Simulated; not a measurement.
Compare A (`C=C1CC1C`) with its isomer B (`C=C/C=C/C`).

Program: an electronic-structure code. Geometries: PBE0-D4/def2-TZVP. ΔE: electronic, gas phase. CBS: MP2 limit from def2 TZ/QZ plus the TZ coupled-cluster correction, frozen cores. Functionals use def2-TZVPP. Each species was taken in one conformer, which may not be the lowest.

(1) Which is lower in electronic energy at CCSD(T)/CBS, and by how much? (Best estimate.)

(2) Give E(B) − E(A) in kJ/mol with ωB97M-V, PBE-D4, CCSD/def2-TZVPP, HF/def2-TZVPP, CCSD(T)/def2-TZVPP, r2SCAN-D4, B2PLYP. (Best estimate.)

Largest T1 diagnostic: 0.011.

Results:

(1) The program gave: B, by 85.9 kJ/mol.

(2) Computed: ωB97M-V -75.1, PBE-D4 -75.1, CCSD/def2-TZVPP -83.4, HF/def2-TZVPP -97.7, CCSD(T)/def2-TZVPP -85.3, r2SCAN-D4 -79.7, B2PLYP -89.5. None reverses the order clearly.

From PBE to PBE0 (25 % exact exchange), in def2-TZVPP and without D4, E(B) − E(A) moves by +5.5 kJ/mol. In def2-TZVPP, CCSD(T) changes the Hartree–Fock value by +12.5 kJ/mol (the triples alone add −1.9 kJ/mol) and MP2 changes it by +21.2 kJ/mol.

Wall times of runs on species here (13 atoms): PBE0-D4/def2-TZVPP single point (2 runs), 2.4 to 2.7 s each; CCSD(T)/def2-TZVPP single point (2 runs), 2.5 to 2.9 min each. They ran on 4 threads of Arm Neoverse V1. The hosts were shared, so the times are rough. The program was a development build.
